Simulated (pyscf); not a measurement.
Four-centre exchange: cyclopropane + NH₃ → cyclopropane + NH₃

Gas phase, singlet surface, charge 0. Bonds broken: C1–H11, H4–N10. Bonds formed: C1–H4, N10–H11. Single points on ωB97X-D3(BJ)/def2-SVP structures (PySCF, gas phase).

Transition state (Å):

```xyz
13

C     -0.1749    -0.2111     0.1097
C      0.3542     0.6637    -1.0231
C     -0.9929     0.0280    -1.1561
H     -1.2635     0.2400     1.5122
H      0.2970    -1.2077     0.0939
H      0.4120     1.7535    -0.8829
H      1.1535     0.2832    -1.6722
H     -1.8859     0.6692    -1.1097
H     -1.0954    -0.7780    -1.8942
N     -0.9222     0.9037     2.3365
H     -0.0694     0.8056     1.6296
H     -0.7901     0.4381     3.2374
H     -1.3657     1.8216     2.4238
```

One imaginary mode, 1607i cm⁻¹; descent along it reached the two sides named.

```csv
bond,change,reactant side (Å),saddle,product side
C1–H11,breaks,1.093,1.832,4.0
H4–N10,breaks,1.020,1.112,2.9
C1–H4,forms,4.0,1.832,1.093
N10–H11,forms,2.8,1.112,1.020
```

Electronic energies relative to the separated reactants (eV):

```
level                   barrier  reaction energy  reverse barrier
----------------------  -------  ---------------  ---------------
ωB97X-D3(BJ)/def2-TZVP     3.47             0.00             3.47
PBE/def2-TZVP              3.06             0.00             3.06
r²SCAN/def2-TZVP           3.27             0.00             3.27
B3LYP-D3(BJ)/def2-TZVP     3.34             0.00             3.34
PBE0-D3(BJ)/def2-TZVP      3.24             0.00             3.24
M06-2X/def2-TZVP           3.41             0.00             3.41
ωB97M-D3(BJ)/def2-TZVP     3.38             0.00             3.38
HF/def2-TZVP               4.23             0.00             4.23
```

With ωB97M-D3(BJ)/def2-TZVP energies and thermal terms (ideal gas, 1 atm, RRHO with modes under 100 cm⁻¹ raised to 100, one conformer, R ln 2 for rigid chiral ones), in eV:

| T (K) | ΔH‡ | ΔG‡ | ΔH | ΔG |
|---|---|---|---|---|
| 298 | 3.25 | 3.59 | 0.00 | 0.00 |
| 600 | 3.28 | 3.92 | 0.00 | 0.00 |
| 900 | 3.31 | 4.23 | 0.00 | 0.00 |
| 1200 | 3.35 | 4.53 | 0.00 | 0.00 |

cyclopropane lies 0.28 eV over its isomer H₂C=CH–CH₃ (electronic energy, ωB97M-D3(BJ)). One saddle was located; it need not be the lowest between these sides.
